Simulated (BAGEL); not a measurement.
# RI-MP2/cc-pVTZ (density fitting with qzvpp-jkfit) run of [CF3]− (SMILES F[C-](F)F)

Aim: the energy change on altering one bond length of [CF3]− at RI-MP2/cc-pVTZ (density fitting with qzvpp-jkfit), from 2 runs. 

The calculation is run with BAGEL 1.2.2.

## (1) The structure to begin with

[CF3]− has 4 atoms, charge -1, and is taken as a singlet. SMILES: `F[C-](F)F`. The shape is that of a PBE0-D4/def2-TZVPD optimisation.

Bond lengths: F1–C2 1.420 Å, C2–F3 1.420 Å, C2–F4 1.420 Å. Angles: F1–C2–F3 100.0°, F1–C2–F4 100.0°, F3–C2–F4 100.0°.

## (2) The energy at RI-MP2/cc-pVTZ (density fitting with qzvpp-jkfit)

File calc.json:

```json
{ "bagel": [

{
  "title": "molecule",
  "basis": "cc-pvtz.json",
  "df_basis": "qzvpp-jkfit",
  "angstrom": "true",
  "geometry": [
    { "atom": "F", "xyz": [      -1.222100,       0.038800,       0.331900 ] },
    { "atom": "C", "xyz": [      -0.066700,      -0.100500,      -0.481500 ] },
    { "atom": "F", "xyz": [       0.670200,      -1.034400,       0.293700 ] },
    { "atom": "F", "xyz": [       0.618700,       1.096100,      -0.144200 ] }
  ]
},

{ "title": "hf", "charge": -1 },

{ "title": "mp2", "charge": -1, "ncore": 4 }

]}
```

The basis set cc-pVTZ is read from a file made from the Basis Set Exchange's data (not shown).

The run is started by

```sh
$ BAGEL_NUM_THREADS=1 BAGEL calc.json > calc.out
```

The log of the run:

```text
* using 1 threads per process

  ===============================================================
  ===============================================================

  *** Geometry ***

  { "atom" : "F", "xyz" : [     -2.309434,      0.073321,      0.627200 ] },
  { "atom" : "C", "xyz" : [     -0.126045,     -0.189917,     -0.909903 ] },
  { "atom" : "F", "xyz" : [      1.266494,     -1.954733,      0.555013 ] },
  { "atom" : "F", "xyz" : [      1.169174,      2.071329,     -0.272499 ] },

  Number of auxiliary basis functions:      306

  Since a DF basis is specified, we compute 2- and 3-index integrals:
    o Being stored without compression. Storage requirement is 0.035 GB

  Number of basis functions:      120
  Number of electrons      :       33

    * METHOD: MOLECULE                             0.10

  *** RHF ***

  === Nuclear Repulsion ===
   119.4832275984

      * DIIS with orbital gradients will be used.

  === RHF iteration (cc-pvtz.json) ===
      0       -335.83760449          0.02204469           0.04
      1       -336.08321993          0.01673430           0.03
      2       -336.25742763          0.00168271           0.04
      3       -336.26226854          0.00058300           0.04
      4       -336.26282688          0.00018334           0.04
      5       -336.26292212          0.00002449           0.03
      6       -336.26292316          0.00000463           0.04
      7       -336.26292320          0.00000154           0.04
      8       -336.26292320          0.00000049           0.04
      9       -336.26292321          0.00000020           0.04
     10       -336.26292321          0.00000004           0.04
     11       -336.26292321          0.00000002           0.04
     12       -336.26292321          0.00000001           0.04
     13       -336.26292321          0.00000000           0.04
    * SCF iteration converged.

    * Permanent dipole moment:
           (   -0.061044,    -0.092203,    -0.439020) a.u.

    * METHOD: HF                                   0.59

  *** RHF ***

  === Nuclear Repulsion ===
   119.4832275984

      * DIIS with orbital gradients will be used.

  === RHF iteration (cc-pvtz.json) ===
      0       -336.26292321          0.00000000           0.03
    * SCF iteration converged.

    * Permanent dipole moment:
           (   -0.061044,    -0.092204,    -0.439020) a.u.

  === DF-MP2 calculation ===

    * freezing 4 orbitals
    * 3-index integral transformation done
    * assembly done

      MP2 correlation energy:   -0.9191069002      0.04

      MP2 total energy:       -337.1820301053

    * METHOD: MP2                                  0.11

  ===============================================================
```

It took 1.1 s on 1 thread of Intel Xeon 6975P-C (Granite Rapids), shared host; peak memory 0.1 GiB.

## (3) The distorted shape at the same level

File mp2.json:

```json
{ "bagel": [

{
  "title": "molecule",
  "basis": "cc-pvtz.json",
  "df_basis": "qzvpp-jkfit",
  "angstrom": true,
  "geometry": [
    { "atom": "F", "xyz": [   -1.332641,    0.178892,    0.215614 ] },
    { "atom": "C", "xyz": [   -0.177241,    0.039592,   -0.597786 ] },
    { "atom": "F", "xyz": [    0.670200,   -1.034400,    0.293700 ] },
    { "atom": "F", "xyz": [    0.508159,    1.236192,   -0.260486 ] }
  ]
},
{
  "title": "hf",
  "charge": -1
},
{
  "title": "mp2",
  "charge": -1,
  "ncore": 4
}

]}
```

The basis set cc-pVTZ is read from a file made from the Basis Set Exchange's data (not shown).

The run is started by

```sh
$ BAGEL_NUM_THREADS=1 BAGEL mp2.json > mp2.out
```

The log of the run:

```text
* using 1 threads per process

  ===============================================================
  ===============================================================

  *** Geometry ***

  { "atom" : "F", "xyz" : [     -2.518327,      0.338057,      0.407451 ] },
  { "atom" : "C", "xyz" : [     -0.334937,      0.074818,     -1.129652 ] },
  { "atom" : "F", "xyz" : [      1.266494,     -1.954733,      0.555013 ] },
  { "atom" : "F", "xyz" : [      0.960281,      2.336064,     -0.492247 ] },

  Number of auxiliary basis functions:      306

  Since a DF basis is specified, we compute 2- and 3-index integrals:
    o Being stored without compression. Storage requirement is 0.035 GB

  Number of basis functions:      120
  Number of electrons      :       33

    * METHOD: MOLECULE                             0.10

  *** RHF ***

  === Nuclear Repulsion ===
   114.0461927787

      * DIIS with orbital gradients will be used.

  === RHF iteration (cc-pvtz.json) ===
      0       -335.76758844          0.02349365           0.04
      1       -336.00401932          0.01952037           0.04
      2       -336.23929810          0.00189828           0.04
      3       -336.24496012          0.00080131           0.04
      4       -336.24610069          0.00028735           0.04
      5       -336.24630458          0.00013406           0.04
      6       -336.24633436          0.00004091           0.04
      7       -336.24633808          0.00001102           0.04
      8       -336.24633837          0.00000438           0.04
      9       -336.24633842          0.00000077           0.04
     10       -336.24633842          0.00000032           0.05
     11       -336.24633842          0.00000012           0.04
     12       -336.24633842          0.00000004           0.04
     13       -336.24633842          0.00000001           0.04
     14       -336.24633842          0.00000001           0.04
    * SCF iteration converged.

    * Permanent dipole moment:
           (    0.235791,    -0.498636,    -0.193951) a.u.

    * METHOD: HF                                   0.67

  *** RHF ***

  === Nuclear Repulsion ===
   114.0461927787

      * DIIS with orbital gradients will be used.

  === RHF iteration (cc-pvtz.json) ===
      0       -336.24633842          0.00000000           0.03
    * SCF iteration converged.

    * Permanent dipole moment:
           (    0.235791,    -0.498636,    -0.193951) a.u.

  === DF-MP2 calculation ===

    * freezing 4 orbitals
    * 3-index integral transformation done
    * assembly done

      MP2 correlation energy:   -0.9258785565      0.04

      MP2 total energy:       -337.1722169789

    * METHOD: MP2                                  0.12

  ===============================================================
```

Wall time 1.2 s (1 thread of Intel Xeon 6975P-C (Granite Rapids), shared host); peak memory 0.1 GiB.

## (4) Results

Level: RI-MP2/cc-pVTZ (density fitting with qzvpp-jkfit), 4 core orbitals frozen.

| quantity | value |
| --- | --- |
| first shape: total energy | -337.18203 Eh |
| first shape: correlation energy (4 core orbitals frozen) | -919.1 mEh |
| distorted shape: total energy | -337.17222 Eh |
| distorted shape: correlation energy (4 core orbitals frozen) | -925.9 mEh |
| energy change with the C2–F3 bond stretched from 1.420 to 1.633 Å | 0.267 eV |

What this shows: With the C2–F3 bond stretched from 1.420 to 1.633 Å the energy rises by 0.27 eV (25.8 kJ/mol). The first shape isn't relaxed at this level, so the change isn't measured from a minimum.
